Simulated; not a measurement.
Two isomers of C5H8: A = `C=C1CCC1`, B = `CC#CCC`.

Computed with an electronic-structure code on PBE0-D4/def2-TZVP structures; ΔE is electronic, products minus reactants. CCSD(T)/CBS adds triple-zeta CCSD(T) − MP2 to the extrapolated MP2 energy (def2 sets, frozen cores). DFT in def2-TZVPP. B3LYP here is the variant with VWN-RPA as its local correlation; programs differ in this.

**Question.** Which isomer does CCSD(T)/CBS put lower? Give the gap. (An estimate is asked.)

**Answer.** Computed: A, by 6.9 kJ/mol.

**Question.** Give E(B) − E(A) in kJ/mol with B3LYP, MP2/def2-TZVPP, B3LYP-D4, CCSD(T)/def2-SVP, ωB97M-V, HF/def2-TZVPP, r2SCAN-D4. (Best estimate.)

**Answer.** Computed: B3LYP -3.7, MP2/def2-TZVPP 1.8, B3LYP-D4 3.0, CCSD(T)/def2-SVP 10.6, ωB97M-V 14.1, HF/def2-TZVPP -9.8, r2SCAN-D4 12.3. The order is the other way round with B3LYP, HF/def2-TZVPP.

**Question.** Does the order hold for the free energy at 298.15 K (harmonic terms from PBE0-D4)? (An estimate is asked.)

**Answer.** The calculation gave: No: G(B) − G(A) = -6.5 kJ/mol. Modes under 60 cm⁻¹, often nearly free rotors, make the harmonic entropy too high.

Largest T1 diagnostic: 0.010.

From PBE to PBE0 (25 % exact exchange), in def2-TZVPP and without D4, E(B) − E(A) moves by +5.3 kJ/mol. Leaving LDA and LC-ωPBE aside and taking each functional with its dispersion term where it has one, the values, not all of them listed here, spread over 27.1 kJ/mol, from B2PLYP to PBE0-D4. LDA lies +19.7 kJ/mol from PBE without D4.

Wall times of runs on species here (13 atoms): LC-wPBE/def2-TZVPP single point (2 runs), 2 to 2.1 s each; B3LYP-D4/def2-TZVPP single point (2 runs), 3.2 to 3.5 s each; wB97M-V/def2-TZVPP single point (2 runs), 7 to 7.5 s each; PBE0-D4/def2-TZVP vibrational analysis (2 runs), 2.5 to 2.7 min each. They ran on 4 threads of Intel Xeon Platinum 8375C or Intel Xeon Platinum 8488C. The hosts were shared, and the program was a development build.
